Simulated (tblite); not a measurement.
Species: C₃H₄NO (doublet state).
Atom-mapped SMILES: `[H]/[N:1]=[CH:2]\[C:3]1[CH2:4][O:5]1` (hydrogens: H6 on N1; H7 on C2; H8, H9 on C4)

Cartesian coordinates in Å at the GFN2-xTB level; atoms count from 1:
```xyz
9
C3H4NO angstrom
N      1.9722    0.7269   -0.1605
C      1.2052   -0.2854   -0.4262
C     -0.1342   -0.3943   -0.1459
C     -1.4000    0.0574    0.3666
O     -1.1765   -1.2209   -0.2619
H      1.4876    1.4944    0.3031
H      1.6753   -1.1292   -0.9212
H     -2.0080    0.7461   -0.2082
H     -1.6081    0.0110    1.4290
```

Method: GFN2-xTB as coded in tblite; computed harmonic values from a numerical Hessian at the method's own geometry, unscaled. Against measured fundamentals such values can be off by several per cent, at times by over 20. One conformer, not necessarily the lowest. Open shells enter through the occupations alone, without spin polarisation, and single modes of such species can be off by tens of per cent.

Harmonic wavenumbers (cm⁻¹): 159.4, 195.5, 247.6, 546.5, 654.0, 775.2, 939.1, 986.2, 1012.8, 1071.8, 1088.6, 1122.0, 1177.2, 1321.5, 1423.6, 1455.0, 1729.8, 3023.2, 3041.0, 3049.7, 3323.5.

A = 18252, B = 3473, C = 2976 MHz; mass 70.029 u (most abundant isotopes); point group Cs, symmetry number 1; spin multiplicity 2.

Task: What is the zero-point energy?

Result: Half the sum of the wavenumbers: 14172 cm⁻¹ = 40.52 kcal/mol.

Task: Give the ideal-gas entropy at 350 K and 1 bar in the rigid-rotor, harmonic-oscillator model (classical rotation).

Result: Translation 39.48, rotation 25.43, vibration 10.16, spin (R ln 2) 1.38: S = 76.4 cal/(mol K).

Task: And Cp and H(350 K) − H(0)?

Result: Cp = 21.19 cal/(mol K), of which vibrations give 13.24 (their classical limit is 21 R = 41.7); H(350 K) − H(0) = 4.87 kcal/mol without the zero-point energy, 2.09 from vibrations.

Task: What must be added to the electronic energy to get the Gibbs energy at 350 K and 1 bar?

Result: ZPE + [H(350 K) − H(0)] − T·S = 40.52 + 4.87 − 26.75 = 18.64 kcal/mol.

Task: Which modes carry the vibrational entropy at 350 K?

Result: 159.4 cm⁻¹: 2.86; 195.5 cm⁻¹: 2.47; 247.6 cm⁻¹: 2.04; 546.5 cm⁻¹: 0.75; 654.0 cm⁻¹: 0.53; 775.2 cm⁻¹: 0.36 cal/(mol K); the other 15 give 1.15 together.

Hindered rotation and anharmonicity are outside this model. Other conformers, if any are populated, would add a mixing term that is left out.

On an Arm Neoverse V2 with one thread, shared host with 32 logical CPUs at a one-minute load of 9.1, this took under 0.1 s wall. This covers the Hessian and the dipole derivatives.
